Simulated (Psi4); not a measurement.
# H3Si (silyl radical): ROCISD/pcseg-1

Aim: the energy of H3Si (silyl radical). 

Program for the calculation: Psi4 1.11.

### Step 1. The molecule

The species is H3Si (4 atoms), typed as a doublet with charge 0. As SMILES, `[SiH3]`. The shape comes from GFN2-xTB, which is rough for such elements, and wasn't checked as a minimum.

Bond lengths: Si1–H2 1.449 Å, Si1–H3 1.449 Å, Si1–H4 1.448 Å. Angles: H2–Si1–H3 115.4°, H2–Si1–H4 115.4°, H3–Si1–H4 115.3°.

### Step 2. A single-point energy at ROCISD/pcseg-1

The input, job.inp:

```
memory 1600 mb

molecule {
  0 2
  Si     0.39034183    -0.03571582    -0.21748858
  H      1.10947711     1.25058295     2.08935679
  H     -0.36842101    -2.64862124     0.08199522
  H     -1.13139793     1.43375411    -1.95386343
  units au
}

set reference rohf
set scf_type pk
set freeze_core true
set s_orthogonalization symmetric

e_tot, wfn = energy("cisd/pcseg-1", return_wfn=True)
```

Launch:

```
$ psi4 job.inp job.out -n 1
```

job.out:

```text
Psi4 1.11 release

   => Loading Basis Set <=

    Name: PCSEG-1
    Role: ORBITAL
    Keyword: BASIS

         ---------------------------------------------------------
                                   SCF
                             ROHF Reference
                        1 Threads,   1525 MiB Core
         ---------------------------------------------------------

  ==> Geometry <==

    Molecular point group: c1
    Full point group: C1

    Geometry (in Bohr), charge = 0, multiplicity = 2:

[... 89 lines left out ...]
   @ROHF iter   3:  -290.59790878248168   -2.12178e-03   1.87396e-04 DIIS
[... 4 lines left out ...]
   @ROHF iter   8:  -290.59803588588215   -7.36691e-11   1.96028e-08 DIIS
[... 37 lines left out ...]
    Nuclear Repulsion Energy =             15.9928686381096075
[... 18 lines left out ...]
 Dipole Y            :         -0.0570776            0.0639069            0.0068293
[... 114 lines left out ...]
   @CI  0:     0   -290.617755727477   -1.0501E+01   4.7337E-01
[... 4 lines left out ...]
   @CI  5:     0   -290.706318546194   -3.7127E-07   2.1714E-04
[... 9 lines left out ...]
    CISD Root 0 energy =  -290.706318576866863
[... 24 lines left out ...]
		 "A good bug is a dead bug"

			 - Starship Troopers

		 "I didn't write FORTRAN.  That's the problem."

    Psi4 run time: 0:00:01.80
```

Run time: 3.3 s. Hardware: 1 thread of Intel Xeon Platinum 8259CL at 2.50GHz (Skylake/Cascade Lake), shared host; peak memory 0.2 GiB.

### Step 3. Outcome

At ROCISD/pcseg-1, 5 core orbitals frozen:

| quantity | value |
| --- | --- |
| total energy | -290.70632 Eh |
| correlation energy (5 core orbitals frozen) | -108.3 mEh |
